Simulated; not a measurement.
## Nudged elastic band run: CH$_{3}$NOS

The input (input.yaml):

```yaml
crystal:
  periodic: [false, false, false]
  atoms:
    - { symbol: "N", position_ang: [-0.454616, 0.922532, -0.117321] }
    - { symbol: C, position_ang: [-0.035007, -0.338417, 0.051105] }
    - { symbol: O, position_ang: [1.29362, -0.428262, -0.042538] }
    - { symbol: S, position_ang: [-1.008589, -1.642658, 0.340357] }
    - { symbol: H, position_ang: [-1.443267, 1.117425, -0.072701] }
    - { symbol: H, position_ang: [0.207116, 1.666414, -0.296411] }
    - { symbol: H, position_ang: [1.501943, -1.364934, 0.091709] }
basis:
  gaussian: { orbitals: def2-SVP }
hamiltonian:
  xc: pbe0
  dispersion: d4
neb:
  order_check: false
  images: 9
  f_tol: 0.03
  max_iterations: 58
  initial_path: idpp
  final_atoms:
    - { symbol: "N", position_ang: [-0.45505468, 0.92165255, -0.12277948] }
    - { symbol: C, position_ang: [-0.03535249, -0.33874445, 0.04955016] }
    - { symbol: O, position_ang: [1.29338472, -0.42811624, -0.04225425] }
    - { symbol: S, position_ang: [-1.00895093, -1.64257524, 0.34018095] }
    - { symbol: H, position_ang: [0.20784913, 1.6667582, -0.29234436] }
    - { symbol: H, position_ang: [-1.44310367, 1.11752934, -0.07145611] }
    - { symbol: H, position_ang: [1.50242793, -1.36440416, 0.09330309] }
```

Run as:

```bash
$ dft run input.yaml --threads 1 --pin off --max-ram 2048MiB --backend cpu --events-out ev --progress --plain --runs-dir out
```

Output, in part (warnings, iteration lines, the closing report on the highest movable image, with atoms numbered from 0):

```
NEB end point (image 0): max|allowed force component| = 3.594e-3 eV/Å (the criterion of neb.relax_end_points is 1.000e-2)
NEB end point (image 10): max|allowed force component| = 4.497e-3 eV/Å (the criterion of neb.relax_end_points is 1.000e-2)
NEB iter   1: max|band force component| = 2.421e0 eV/Å  barrier→ = 1.1794 eV  barrier← = 1.1794 eV  Δτ_max = 0.1861 Å  (285 SCF iters)
NEB iter   2: max|band force component| = 1.489e0 eV/Å  barrier→ = 1.1277 eV  barrier← = 1.1277 eV  Δτ_max = 0.0880 Å  (280 SCF iters)
NEB iter   3: max|band force component| = 5.684e-1 eV/Å  barrier→ = 1.0372 eV  barrier← = 1.0372 eV  Δτ_max = 0.0131 Å  (272 SCF iters)
NEB iter   4: max|band force component| = 2.857e-1 eV/Å  barrier→ = 1.0295 eV  barrier← = 1.0295 eV  CI = image 5  Δτ_max = 0.1169 Å  (264 SCF iters)
NEB iter   5: max|band force component| = 7.274e-1 eV/Å  barrier→ = 0.9899 eV  barrier← = 0.9899 eV  CI = image 5  Δτ_max = 0.0615 Å  (273 SCF iters)
NEB iter   6: max|band force component| = 6.697e-1 eV/Å  barrier→ = 0.9277 eV  barrier← = 0.9277 eV  CI = image 5  Δτ_max = 0.0585 Å  (274 SCF iters)
NEB iter   7: max|band force component| = 6.112e-1 eV/Å  barrier→ = 0.8611 eV  barrier← = 0.8611 eV  CI = image 5  Δτ_max = 0.1167 Å  (276 SCF iters)
NEB iter   8: max|band force component| = 2.247e-1 eV/Å  barrier→ = 0.8180 eV  barrier← = 0.8180 eV  CI = image 5  Δτ_max = 0.0545 Å  (272 SCF iters)
NEB iter   9: max|band force component| = 9.318e-2 eV/Å  barrier→ = 0.8078 eV  barrier← = 0.8078 eV  CI = image 5  Δτ_max = 0.0109 Å  (263 SCF iters)
NEB iter  10: max|band force component| = 9.160e-2 eV/Å  barrier→ = 0.8076 eV  barrier← = 0.8076 eV  CI = image 5  Δτ_max = 0.0072 Å  (229 SCF iters)
NEB iter  11: max|band force component| = 4.518e-2 eV/Å  barrier→ = 0.8076 eV  barrier← = 0.8076 eV  CI = image 5  Δτ_max = 0.0034 Å  (213 SCF iters)
NEB iter  12: max|band force component| = 8.637e-3 eV/Å  barrier→ = 0.8075 eV  barrier← = 0.8075 eV  CI = image 5  Δτ_max = 0.0000 Å  (439 SCF iters)
Total energy: -15442.29334016 eV, -567.4938130885 hartree
Atom 0 at    -0.233651     1.090160    -0.083261 Å, force    -0.002463    -0.000680    -0.002160 eV/Å
Atom 1 at     0.067621    -0.286284     0.010860 Å, force     0.002529     0.000878     0.001274 eV/Å
Atom 2 at     1.055418    -0.487629     0.865816 Å, force    -0.000623    -0.002263    -0.000160 eV/Å
Atom 3 at    -0.664505    -1.513193    -0.797374 Å, force    -0.000109    -0.000103     0.000037 eV/Å
Atom 4 at    -1.222758     1.211377     0.135400 Å, force     0.000272     0.001193     0.000326 eV/Å
Atom 5 at    -0.154922     1.363177    -1.063109 Å, force    -0.000059     0.000709     0.000400 eV/Å
Atom 6 at     1.213996    -1.445508     0.885868 Å, force     0.000455     0.000266     0.000284 eV/Å
Dipole moment:     0.006586     0.124431     0.021821 e Å
```

The run converged. A vibrational analysis at the climbing image gives one clearly imaginary mode, 474i cm⁻¹: a first-order saddle point.

Final band (atoms are numbered from 1 in the order of the input):

```
image  path coordinate (Å)  energy (eV)  dihedral H5–N1–C2–S4 (°)
    0                 0.00         0.00                         0
    1                 0.35         0.08                         2
    2                 0.69         0.28                        11
    3                 1.04         0.53                        23
    4                 1.39         0.73                        38
    5                 1.74         0.81                        56
    6                 2.08         0.73                        77
    7                 2.43         0.53                        99
    8                 2.78         0.28                       123
    9                 3.12         0.08                       149
   10                 3.47         0.00                       180
```

Time of the run: 4.5 min on 1 thread of Arm Neoverse V1, on a shared host, peak memory 0.14 GiB.
